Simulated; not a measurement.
Input file:

```yaml
crystal:
  periodic: [false, false, false]
  atoms:
    - {symbol: Si, position_ang: [0.000000, 0.000000, 0.000000]}
    - {symbol: F, position_ang: [0.000000, 0.000000, 1.891000]}
basis:
  gaussian: {orbitals: "6-31G*"}
total_charge: 1
magnetization: {spin_polarized: true, initial_magnetization: 0}
hamiltonian: {xc: {name: PBE0}}
correlation: {method: ccsdt_q_b, electrons: outside_noble_gas}
scf: {omitted_lower_state_checks: [cluster_reference]}
output: {forces: true}
```

```sh
$ dft run in.yaml --threads 1 --pin off --events-out ev --progress --plain --max-ram 2393MiB
```

The program prints:

```
these checks for a lower state are left out or cut short: cluster_reference
511 factors; integrals over basis functions are off by at most 1.0e-7 eV
mean field evaluation 1: about -10561.6464 eV, gradient 6.7e1 eV
mean field evaluation 2: about -10561.6748 eV, gradient 6.7e1 eV
mean field evaluation 4: about -10573.1527 eV, gradient 3.0e1 eV
mean field evaluation 8: about -10578.2099 eV, gradient 3.2e-1 eV
mean field evaluation 16: about -10578.2102 eV, gradient 8.4e-6 eV
mean field evaluation 32: about -10479.0724 eV, gradient 6.0e1 eV
mean field -10578.21020303 eV, -388.7420547930 hartree, gradient 4.6e-6 eV, S^2 0.000000; 0 other end points of the search recorded, 0 dependent functions left out
6 core orbitals not correlated: weight in the atoms' cores, before any rotation towards them, 1.000 or more for the frozen orbitals, at most 0.000 for the correlated occupied ones
reference -10558.16462001 eV, -388.0053932043 hartree; 5, 5 occupied and 23, 23 virtual orbitals, 511 factors
second order -7.34800151 eV of doubles, -0.36731953 eV of singles
cycle   1  -6.51197534 eV  change     1.2e0 eV  update   2.2e-1
cycle   2  -7.33877847 eV  change   -8.3e-1 eV  update   2.5e-1
cycle   3  -7.52645495 eV  change   -1.9e-1 eV  update   3.0e-2
cycle   4  -7.59852353 eV  change   -7.2e-2 eV  update   2.1e-2
cycle   5  -7.58606114 eV  change    1.2e-2 eV  update   7.1e-3
cycle   6  -7.57836732 eV  change    7.7e-3 eV  update   4.3e-3
cycle   7  -7.58102428 eV  change   -2.7e-3 eV  update   1.9e-3
cycle   8  -7.58282420 eV  change   -1.8e-3 eV  update   7.9e-4
cycle   9  -7.58259851 eV  change    2.3e-4 eV  update   5.2e-4
cycle  10  -7.58242861 eV  change    1.7e-4 eV  update   1.7e-4
cycle  11  -7.58249747 eV  change   -6.9e-5 eV  update   8.7e-5
cycle  12  -7.58237838 eV  change    1.2e-4 eV  update   4.1e-5
cycle  13  -7.58236578 eV  change    1.3e-5 eV  update   1.7e-5
cycle  14  -7.58236765 eV  change   -1.9e-6 eV  update   7.6e-6
cycle  15  -7.58236049 eV  change    7.2e-6 eV  update   3.9e-6
cycle  16  -7.58235719 eV  change    3.3e-6 eV  update   2.7e-6
cycle  17  -7.58235754 eV  change   -3.5e-7 eV  update   9.2e-7
perturbative correction -0.04717072 eV, -0.0017334920 hartree
the calculation of the forces begins
Total energy: -10565.79414827 eV, -388.2857731963 hartree
Atom 0 at     0.000000     0.000000     0.000000 Å, force     0.000000    -0.000000     6.346468 eV/Å
Atom 1 at     0.000000     0.000000     1.891000 Å, force     0.000000     0.000000    -6.346468 eV/Å
Dipole moment:    -0.000000     0.000000    -1.054069 e Å
Checks for a lower state left out: cluster_reference
```

Forces (eV/Å):
```
Si   0.000  0.000  6.346
F    0.000  0.000 -6.346
```

Ran on 1 thread of Arm Neoverse V2, shared host: 48 s wall, 0.73 GiB peak host memory.
